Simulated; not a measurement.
**Rock-salt MgSe: TA phonon frequency at L by level of theory**

No measured value is used here.

```json
[
 {"level (code)": "LDA", "value (cm⁻¹)": "105", "cell (Å³/atom)": "19.59"},
 {"level (code)": "PBE", "value (cm⁻¹)": "___", "cell (Å³/atom)": "20.89"},
 {"level (code)": "r²SCAN", "value (cm⁻¹)": "102", "cell (Å³/atom)": "20.48"},
 {"level (code)": "HSE06", "value (cm⁻¹)": "99", "cell (Å³/atom)": "20.40"},
 {"level (code)": "PBE0", "value (cm⁻¹)": "99", "cell (Å³/atom)": "20.42"}
]
```

Q: What belongs in the gaps?

A: 
- PBE, value (cm⁻¹): 94

Each level is taken at its own relaxed cell. Cutoffs and k meshes differ between the levels. The program's density-functional and Hartree–Fock values are scalar-relativistic unless marked +SOC, with PAW data made under PBE.
